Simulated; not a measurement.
One change: `S=CCCS` becomes `CCC=S`.

PBE0-D4/def2-TZVP geometries, multiplicity 1. Each molecule was computed in one conformer, which needn't be the lowest.

| property | `S=CCCS` |
| --- | --- |
| HOMO–LUMO gap (PBE0/def2-TZVPP) / eV | 4.22 |
| LUMO energy (PBE/def2-TZVPP) / eV | -3.25 |
| size of the dipole moment (ωB97M-V/def2-TZVPP) / D | 1.34 |
| HOMO–LUMO gap (B3LYP/def2-TZVPP) / eV | 3.79 |
| LUMO energy (B3LYP/def2-TZVPP) / eV | -2.50 |
| HOMO energy (B3LYP/def2-TZVPP) / eV | -6.29 |

(1) Give the same properties after the change, and the shifts. (An estimate is asked.)

## Answers

(1) The calculation gave: 
| property | `CCC=S` | shift |
| --- | --- | --- |
| HOMO–LUMO gap (PBE0/def2-TZVPP) / eV | 4.33 | 0.11 |
| LUMO energy (PBE/def2-TZVPP) / eV | -3.03 | 0.22 |
| size of the dipole moment (ωB97M-V/def2-TZVPP) / D | 2.49 | 1.15 |
| HOMO–LUMO gap (B3LYP/def2-TZVPP) / eV | 3.90 | 0.11 |
| LUMO energy (B3LYP/def2-TZVPP) / eV | -2.28 | 0.22 |
| HOMO energy (B3LYP/def2-TZVPP) / eV | -6.18 | 0.11 |

With PBE0 the HOMO rises by 0.12 eV and the LUMO rises by 0.23 eV, so the gap widens by about 0.11 eV. PBE moves the HOMO by 0.11 eV and ωB97M-V by 0.11 eV. Dipoles are sizes alone; their direction can turn.

B3LYP here is the variant with VWN-RPA as its local correlation; programs differ in this.

Positive LUMOs are unbound, so they and the gaps depend on the basis.

Wall times of runs on species here (10 to 11 atoms): PBE0-D4/def2-TZVPP single point (2 runs), 3.1 to 3.4 s each on 2 to 4 threads; B97M-V/def2-TZVPP single point, 8.5 s on 2 threads; PBE0-D4/def2-TZVP relaxation (2 runs), 31 to 42 s each on 2 to 4 threads; PBE0-D4/def2-TZVP vibrational analysis, 2.3 min on 2 threads. They ran on AMD EPYC 7B13 or Arm Neoverse V2. The hosts were shared, so the times are rough. The program was a development build.
